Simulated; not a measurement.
A made-up structure of CH₃NS₂, closed shell:

```xyz
7
angstrom
N -0.9258 0.6116 0.6348
C 0.2171 -0.2225 0.1323
S 1.1973 -1.3574 1.1926
S 0.5373 0.0474 -1.7986
H -1.1968 0.5362 1.7252
H -1.5139 1.3015 -0.0333
H 1.6848 -0.9168 -1.8529
```

It is relaxed with PBE-D4/def2-SVP and then PBE0-D4/def2-TZVP. Atoms count as bonded within 1.22 times the sum of their covalent radii (H–H: 0.88 Å). The end point is not checked to be a true minimum.

Does its bonding change? (A judgement: the text doesn't fix the answer.)

The calculation gives: No: no bond forms or breaks.

Where it ends: The first stage lowers the energy by 1.82 eV in 5 steps. It ends as CH₃NS₂ ([NH2][C]([S])[SH]):
```xyz
7
angstrom
N -0.8264 0.5460 0.5669
C 0.1940 -0.1989 0.1183
S 1.0691 -1.2121 1.0651
S 0.4795 0.0425 -1.6058
H -1.0687 0.4787 1.5403
H -1.3515 1.1619 -0.0298
H 1.5040 -0.8183 -1.6550
```

Labels in which every atom is bracketed show which atoms are joined, not bond orders.

For scale, one of the runs: PBE0-D4/def2-TZVP relaxation, 154 basis functions, launched by `dft run in.yaml --threads 2 --pin off --events-out ev --progress --plain --max-ram 4352MiB`. Hardware: 2 CPU threads of an AMD EPYC 7B13, shared host. Wall time about 20 s.
